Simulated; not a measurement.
# Si₂N (sextet): the correlation ladder, cc-pVDZ

The task here is to estimate one member of a computed series from the others.

Method: cc-pVDZ, core rule «outside noble gas», up to 11 orbitals frozen; program: unnamed code, Gaussian basis.

The runs, in order: UHF; CCSD(T) on ROHF; CCSD(T) on UHF; BCCD(T) on ROHF; CISD; CCSDT(Q) on ROHF; CCSDT(Q) on UHF; CASSCF and MRCISD+Q, 11 electrons in 11 orbitals; CASSCF and NEVPT4(SD), 11 electrons in 11 orbitals; CASSCF and NEVPT2, 11 electrons in 11 orbitals.

40 further runs of the same task are left out: 6 for a known fault of the program, 15 that didn't finish, 19 set aside as unsound or not needed.

## The system

The geometry is a PBE0/def2-TZVP stationary point (not a proven minimum) of the parent state, kept for this charge and spin.

3 atoms, charge 0, spin multiplicity 6.

Atoms are counted from 1 here; the program's logs count them from 0.

Bond lengths: Si1–N2 1.661 Å, N2–Si3 1.597 Å. Angles: Si1–N2–Si3 180.0°.

Geometry (Å):

```
Si    0.0000    0.0000    1.6398
N     0.0000    0.0000   -0.0213
Si    0.0000    0.0000   -1.6185
```

The first run:

Input file in.yaml:

```yaml
crystal:
  periodic: [false, false, false]
  atoms:
    - {symbol: Si, position_ang: [0.000000, 0.000000, 1.639800]}
    - {symbol: N, position_ang: [0.000000, 0.000000, -0.021300]}
    - {symbol: Si, position_ang: [0.000000, 0.000000, -1.618500]}
basis:
  gaussian: {orbitals: cc-pVDZ}
magnetization: {spin_polarized: true, initial_magnetization: 5}
hamiltonian: {xc: hf}
output: {orbitals: {seedname: orbitals}}
```

Command:

```
dft run in.yaml --threads 1 --pin off --events-out ev --progress --plain --max-ram 2393MiB
```

Among the steps run: UHF; CCSD(T) on ROHF; CCSD(T) on UHF; BCCD(T) on ROHF; CISD; CCSDT(Q) on ROHF; CCSDT(Q) on UHF; CASSCF and MRCISD+Q, 11 electrons in 11 orbitals; CASSCF and NEVPT4(SD), 11 electrons in 11 orbitals; CASSCF and NEVPT2, 11 electrons in 11 orbitals.

One table of the session follows, with a row left open; its other results are not shown here.

It belongs to the step «Misses and costs». 

```
            method  from RCCSDT(Q) (kcal/mol)
              RMP2                     +34.30
              UMP2                     +33.51
              CISD                     +28.24
             RCCSD                     +17.97
             UCCSD                     +13.39
          RCCSD(T)                      +5.93
          UCCSD(T)                      +6.33
           BCCD(T)                      +6.15
            RCCSDT                      +3.04
            UCCSDT                      +5.11
         RCCSDT(Q)                          0
         UCCSDT(Q)                      +4.18
    CASSCF valence                          ?
    NEVPT2 valence                     +27.82
NEVPT4(SD) valence                      +5.27
    MRCISD valence                     +16.02
  MRCISD+Q valence                      +4.06
```

Estimate the missing values for CASSCF valence.

As computed: from RCCSDT(Q) (kcal/mol): +142.81. In the column «from RCCSDT(Q) (kcal/mol)» it is the highest.

Left out of the table: ROHF, UHF (another determinant or state than the rows shown).

Limits of these values: The report flags that the cluster equations may have other roots. The program flags RCCSD(T), BCCD(T), RCCSDT(Q) as in doubt, so the zero of the table is itself unsure. Warnings: coupled cluster took another determinant than the lowest. Restricted and unrestricted rows rest on different reference determinants; where their highest levels disagree by more than a few hundredths of an eV, they describe different states and don't form one ladder. Warnings in the runs' records: large orbital response.

Timing: 10 timed runs behind this (inputs of 3 atoms) took 2.4 to 80 s of wall time each (median 16 s), on one thread of Intel Xeon 6975P-C. Among them: BCCD(T)/cc-pVDZ, 15 s; CCSD(T)/cc-pVDZ (2 runs), 16 to 19 s each; CCSDT(Q)/cc-pVDZ (2 runs), 37 to 80 s each. Each time covers all that its run computed. The hosts were shared, so the times are rough. The program was a development build.
